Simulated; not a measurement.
Chalcopyrite AgGaSe₂ was calculated with rVV10 (PAW).

Numerical settings: plane-wave cutoff 520 eV, 8×8×8 k mesh, Fermi–Dirac smearing 0.01 eV, no spin polarisation, scalar-relativistic PAW data made under PBE.

Shape and atoms are relaxed at each volume.

Pressure at four volumes; x = ln(V/26.006 Å³). One pressure is withheld.

| V (Å³/atom) | x | P (GPa) |
|---|---|---|
| 24.966 | -0.0408 | ? |
| 25.486 | -0.0202 | 1.10 |
| 26.006 | 0.0000 | 0.01 |
| 27.046 | 0.0392 | -1.84 |

Task: Pass a parabola P(x) through the three rows shown, estimate the bulk modulus and its pressure derivative near zero pressure, and predict the withheld pressure.

Result: Slopes between the rows: (0.01 − (1.10))/(0.0000 − (-0.0202)) = -53.96 and (-1.84 − (0.01))/(0.0392 − (0.0000)) = -47.19 GPa. Their difference over the span 0.0594 is c = 6.77/0.0594 = 114.0 GPa, so P(x) = 1.10 + (-53.96)(x − (-0.0202)) + 114.0 (x − (-0.0202))(x − (0.0000)). At the middle row B = −dP/dx = −[-53.96 + 114.0 × 0.0202] = 51.7 GPa, and B′ = dB/dP = 2c/B = 4.4. At x = -0.0408 the parabola gives 2.31 GPa; the run gives 2.32 GPa. The Birch–Murnaghan fit to the energies at all volumes has B0 = 51.5 GPa and B′ = 4.7.

Note: this level leaves the solid without a gap, although one is measured.
